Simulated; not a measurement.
Input file:

```yaml
crystal:
  periodic: [false, false, false]
  atoms:
    - {symbol: B, position_ang: [0.000000, 0.000000, 0.883625]}
    - {symbol: B, position_ang: [0.000000, 0.000000, -0.631972]}
    - {symbol: Cl, position_ang: [0.000000, 0.000000, -2.309722]}
    - {symbol: H, position_ang: [0.000000, 0.000000, 2.058069]}
basis:
  gaussian: {orbitals: cc-pVDZ}
total_charge: 1
magnetization: {spin_polarized: false, initial_magnetization: 1}
correlation: {method: fic_mrcisd_q, electrons: valence, active_space: {window: {electrons: 3, orbitals: 3}, states: [{multiplicity: 3, weights: [-1, 1]}]}}
```

```sh
$ dft run in.yaml --threads 1 --pin off --events-out ev --progress --plain --max-ram 2393MiB
```

Task: One thing in this input was set wrong on purpose, beside settings that are merely unusual. What is the gravest fault, and what does the program do?

Result: Impossible set of states or weights. How the run ends: refused.
```
Error: set 0 asks for 2 states and needs as many positive weights; it has [-1.0, 1.0]
```

Time and hardware: the calculation behind this (4 atoms in its input) lasted 0.07 s of wall time on one thread of Intel Xeon at 2.5 GHz. The host was shared, so the time is rough. The program was a development build.
